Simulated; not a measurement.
# C2H4OS: geometry optimisation

The task: find the minimum of C2H4OS nearest to the start.

Computed with an electronic-structure code. Level: RKS CAM-B3LYP-D4/def2-SVP.

**1. The system as given**

SMILES `C1OCS1`, 8 atoms, charge 0, spin multiplicity 1.

Atoms are counted from 1 here; the program's logs count them from 0.

Bond lengths: C1–O2 1.421 Å, C1–S4 1.857 Å, C1–H5 1.115 Å, C1–H6 1.115 Å, O2–C3 1.421 Å, C3–S4 1.857 Å, C3–H7 1.115 Å, C3–H8 1.115 Å. Angles: O2–C1–S4 94.9°, O2–C1–H5 112.7°, O2–C1–H6 112.7°, S4–C1–H5 113.3°, S4–C1–H6 113.3°, H5–C1–H6 109.4°, C1–O2–C3 99.0°, O2–C3–S4 94.9°, O2–C3–H7 112.7°, O2–C3–H8 112.7°, S4–C3–H7 113.3°, S4–C3–H8 113.3°, H7–C3–H8 109.4°, C1–S4–C3 71.2°.

As a file:

```mol
C2H4OS
  3D, bonds by distance, orders not assigned

  8  8  0  0  0  0  0  0  0  0999 V2000
   -0.4674    0.9472   -0.2303 C   0  0
    0.5920    0.4654    0.5853 O   0  0
    0.5055   -0.9172    0.2681 C   0  0
   -0.9190   -0.7220   -0.9068 S   0  0
   -0.1180    1.6600   -1.0126 H   0  0
   -1.2854    1.4192    0.3615 H   0  0
    1.4294   -1.3052   -0.2198 H   0  0
    0.2628   -1.5475    1.1546 H   0  0
  1  2  8  0
  1  4  8  0
  1  5  8  0
  1  6  8  0
  2  3  8  0
  3  4  8  0
  3  7  8  0
  3  8  8  0
M  END
```

**2. Relaxation**

input.yaml

```yaml
crystal:
  periodic: [false, false, false]
  atoms:
    - { symbol: C, position_ang: [-0.467368, 0.947185, -0.230323] }
    - { symbol: O, position_ang: [0.592001, 0.46541, 0.585301] }
    - { symbol: C, position_ang: [0.505527, -0.91717, 0.268113] }
    - { symbol: S, position_ang: [-0.919, -0.721996, -0.906766] }
    - { symbol: H, position_ang: [-0.117966, 1.660028, -1.01259] }
    - { symbol: H, position_ang: [-1.285357, 1.419198, 0.361483] }
    - { symbol: H, position_ang: [1.429393, -1.305165, -0.219844] }
    - { symbol: H, position_ang: [0.26278, -1.547489, 1.154627] }
basis:
  gaussian: { orbitals: def2-SVP }
hamiltonian:
  xc: { name: CAM-B3LYP }
  dispersion: d4
output:
  forces: true
relax:
  f_tol: 0.003
  max_steps: 120
```

Started as:

```bash
$ dft run input.yaml --threads 1 --pin off --max-ram 2560MiB --backend cpu --events-out ev --progress --plain --runs-dir out
```

Output:

```text
Warning: RAYON_NUM_THREADS=1 ignored (pool sized by the plan → 1); use --threads N
The last accepted step is kept in <dir> (removed where the run ends without a failure and the disk answers)
Engine: dft, aarch64-unknown-linux-gnu
Functional definition: CAM-B3LYP
  parameter alpha = 0.19
  parameter beta = 0.46
  parameter omega = 0.33/bohr
  parameter ac = 0.81
  exchange = (1 - alpha - beta)*b88_x + beta*b88_x_sr(omega) + alpha*exact_x + beta*exact_x_lr(omega)
  correlation = (1 - ac)*vwn5_c + ac*lyp_c
864 factors; integrals over basis functions are off by at most 1.9e-4 eV
269 factors; integrals over basis functions are off by at most 4.8e-7 eV
mean field evaluation 1: about -15009.9896 eV, gradient 3.0e1 eV
mean field evaluation 2: about -15009.7182 eV, gradient 3.4e1 eV
mean field evaluation 4: about -15011.7834 eV, gradient 9.8e-1 eV
mean field evaluation 8: about -15011.8087 eV, gradient 1.0e-2 eV
mean field -15011.80872969 eV, -551.6737954468 hartree, gradient 5.8e-5 eV, S^2 0.000000; 0 other end points of the search recorded, 0 dependent functions left out
the calculation of the forces begins
reference -15011.80882281 eV, -551.6737988688 hartree; 20, 20 occupied and 60, 60 virtual orbitals, 864 factors
relax step   1: F+E_penalty+E_count = -15011.93088194 eV  Δ(F+E_penalty+E_count) = +0.000e0 eV  max|allowed force component| = 4.580e-1 eV/Å  Δτ_max = 0.0000 Å  (27 SCF iters, accepted)
these checks for a lower state are left out or cut short: starts, cluster_reference, orbital_swaps, neighbouring_geometries, increment
864 factors; integrals over basis functions are off by at most 1.8e-4 eV
269 factors; integrals over basis functions are off by at most 4.8e-7 eV
mean field evaluation 16: about -15011.8005 eV, gradient 1.1e0 eV
mean field -15011.82789367 eV, -551.6744997098 hartree, gradient 9.3e-6 eV, S^2 0.000000; 0 other end points of the search recorded, 0 dependent functions left out
the calculation of the forces begins
reference -15011.82798645 eV, -551.6745031197 hartree; 20, 20 occupied and 60, 60 virtual orbitals, 864 factors
relax step   2: F+E_penalty+E_count = -15011.95017127 eV  Δ(F+E_penalty+E_count) = -1.929e-2 eV  max|allowed force component| = 1.526e-1 eV/Å  Δτ_max = 0.0142 Å  (33 SCF iters, accepted)
these checks for a lower state are left out or cut short: starts, cluster_reference, orbital_swaps, neighbouring_geometries, increment
864 factors; integrals over basis functions are off by at most 1.8e-4 eV
269 factors; integrals over basis functions are off by at most 4.7e-7 eV
mean field -15011.83034472 eV, -551.6745897844 hartree, gradient 9.0e-6 eV, S^2 0.000000; 0 other end points of the search recorded, 0 dependent functions left out
the calculation of the forces begins
reference -15011.83043721 eV, -551.6745931832 hartree; 20, 20 occupied and 60, 60 virtual orbitals, 864 factors
relax step   3: F+E_penalty+E_count = -15011.95271976 eV  Δ(F+E_penalty+E_count) = -2.548e-3 eV  max|allowed force component| = 3.425e-2 eV/Å  Δτ_max = 0.0063 Å  (33 SCF iters, accepted)
these checks for a lower state are left out or cut short: starts, cluster_reference, orbital_swaps, neighbouring_geometries, increment
864 factors; integrals over basis functions are off by at most 1.8e-4 eV
269 factors; integrals over basis functions are off by at most 4.7e-7 eV
mean field evaluation 32: about -15011.8068 eV, gradient 1.0e-1 eV
mean field -15011.83039214 eV, -551.6745915269 hartree, gradient 4.0e-5 eV, S^2 0.000000; 0 other end points of the search recorded, 0 dependent functions left out
the calculation of the forces begins
reference -15011.83048460 eV, -551.6745949248 hartree; 20, 20 occupied and 60, 60 virtual orbitals, 864 factors
relax step   4: F+E_penalty+E_count = -15011.95276746 eV  Δ(F+E_penalty+E_count) = -4.769e-5 eV  max|allowed force component| = 1.077e-2 eV/Å  Δτ_max = 0.0010 Å  (23 SCF iters, accepted)
these checks for a lower state are left out or cut short: starts, cluster_reference, orbital_swaps, neighbouring_geometries, increment
864 factors; integrals over basis functions are off by at most 1.8e-4 eV
269 factors; integrals over basis functions are off by at most 4.7e-7 eV
mean field -15011.83039635 eV, -551.6745916819 hartree, gradient 2.2e-5 eV, S^2 0.000000; 0 other end points of the search recorded, 0 dependent functions left out
the calculation of the forces begins
reference -15011.83048881 eV, -551.6745950796 hartree; 20, 20 occupied and 60, 60 virtual orbitals, 864 factors
relax step   5: F+E_penalty+E_count = -15011.95277184 eV  Δ(F+E_penalty+E_count) = -4.383e-6 eV  max|allowed force component| = 2.105e-4 eV/Å  Δτ_max = 0.0005 Å  (22 SCF iters, accepted)
864 factors; integrals over basis functions are off by at most 1.8e-4 eV
269 factors; integrals over basis functions are off by at most 4.7e-7 eV
mean field -15011.83039635 eV, -551.6745916819 hartree, gradient 2.2e-5 eV, S^2 0.000000; 1 other end points of the search recorded, 0 dependent functions left out
the calculation of the forces begins
reference -15011.83048881 eV, -551.6745950796 hartree; 20, 20 occupied and 60, 60 virtual orbitals, 864 factors
Total energy: -15011.95286429 eV, -551.6790922956 hartree
Atom 0 at    -0.467872     0.943374    -0.231449 Å, force    -0.000152     0.000077    -0.000137 eV/Å
Atom 1 at     0.581665     0.457173     0.574667 Å, force     0.000092     0.000035    -0.000050 eV/Å
Atom 2 at     0.502501    -0.916149     0.265695 Å, force    -0.000002    -0.000210    -0.000060 eV/Å
Atom 3 at    -0.909104    -0.714288    -0.897252 Å, force     0.000147     0.000113     0.000136 eV/Å
Atom 4 at    -0.117498     1.650104    -1.002356 Å, force     0.000033    -0.000007     0.000007 eV/Å
Atom 5 at    -1.273624     1.411205     0.358815 Å, force    -0.000037    -0.000073     0.000067 eV/Å
Atom 6 at     1.419839    -1.295883    -0.214745 Å, force     0.000012     0.000032    -0.000003 eV/Å
Atom 7 at     0.264104    -1.535535     1.146626 Å, force    -0.000092     0.000034     0.000039 eV/Å
Dipole moment:    -0.011656    -0.009206    -0.011681 e Å
```

Run time: 19 s. Hardware: 1 thread of Arm Neoverse V1, shared host; peak memory 0.17 GiB.

Energy and force along the way:

| step | energy from step 1 (eV) | largest force component (eV/Å) |
| --- | --- | --- |
| 1 | 0.0000 | 0.4580 |
| 2 | -0.0193 | 0.1526 |
| 3 | -0.0218 | 0.0342 |
| 4 | -0.0219 | 0.0108 |
| 5 | -0.0219 | 0.0002 |

Bond lengths before and after, largest changes first:

| bond | before (Å) | after (Å) | change (Å) |
| --- | --- | --- | --- |
| C1–S4 | 1.857 | 1.840 | -0.017 |
| C3–S4 | 1.857 | 1.840 | -0.017 |
| C3–H7 | 1.115 | 1.103 | -0.012 |
| C1–H5 | 1.115 | 1.103 | -0.012 |
| C1–H6 | 1.115 | 1.103 | -0.012 |
| C3–H8 | 1.115 | 1.103 | -0.012 |
| O2–C3 | 1.421 | 1.410 | -0.011 |
| C1–O2 | 1.421 | 1.410 | -0.011 |

**3. Results**

```
             quantity      value
        energy gained  0.0219 eV
root mean square move    0.013 Å
        dipole moment     0.09 D
```

**Reading.** Bond lengths: C1–O2 1.410 Å, C1–S4 1.840 Å, C1–H5 1.103 Å, C1–H6 1.103 Å, O2–C3 1.410 Å, C3–S4 1.840 Å, C3–H7 1.103 Å, C3–H8 1.103 Å. Angles: O2–C1–S4 94.3°, O2–C1–H5 112.6°, O2–C1–H6 112.6°, S4–C1–H5 113.6°, S4–C1–H6 113.6°, H5–C1–H6 109.5°, C1–O2–C3 99.7°, O2–C3–S4 94.3°, O2–C3–H7 112.6°, O2–C3–H8 112.6°, S4–C3–H7 113.6°, S4–C3–H8 113.6°, H7–C3–H8 109.5°, C1–S4–C3 71.7°. No frequencies were computed here.
